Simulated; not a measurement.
Isomers of C₃H₅NS, relaxed with PBE0-D4/def2-TZVP; electronic energies, one conformer each and not always the lowest. Functionals use def2-TZVPP; CBS adds triple-zeta CCSD(T) − MP2 to the MP2 limit of def2-TZVPP and def2-QZVPP.

Problem. Order them by energy at frozen-core CCSD(T)/CBS, lowest first. (An estimate is asked.)
A. `NC1=CSC1`
B. `CC1=C(N)S1`
C. `CC1=NCS1`
D. `C1=NCCS1`
E. `CC1N=C1S`
F. `CC1(S)C=N1`
G. `C=NC(C)=S`

Solution. D (0.0 kJ/mol), C (55.7 kJ/mol), G (66.8 kJ/mol), A (84.4 kJ/mol), E (146.2 kJ/mol), F (169.1 kJ/mol), B (180.4 kJ/mol).

Problem. How do r2SCAN-D4, PBE0-D4, PBE-D4, B2PLYP place them (kJ/mol, against `C1=NCCS1`)? (An estimate is asked.)

Solution. The program gave:
| isomer | r2SCAN-D4 | PBE0-D4 | PBE-D4 | B2PLYP |
| --- | --- | --- | --- | --- |
| `CC1N=C1S` | 140.1 | 143.9 | 137.3 | 138.1 |
| `CC1=C(N)S1` | 176.5 | 173.6 | 168.4 | 173.2 |
| `CC1=NCS1` | 56.5 | 55.2 | 52.8 | 54.2 |
| `CC1(S)C=N1` | 174.4 | 176.3 | 172.6 | 170.4 |
| `NC1=CSC1` | 87.8 | 79.9 | 81.5 | 85.9 |
| `C=NC(C)=S` | 64.2 | 74.9 | 64.4 | 55.0 |

Wall-clock times of runs on species here (10 atoms): PBE-D4/def2-TZVPP single point (7 runs), 0.85 to 3.1 s each; PBE0-D4/def2-TZVP vibrational analysis (2 runs), 2.3 to 3.2 min each. They ran on 4 threads of various AMD EPYC and Arm Neoverse processors (where recorded). Some hosts were shared, and the program was a development build.
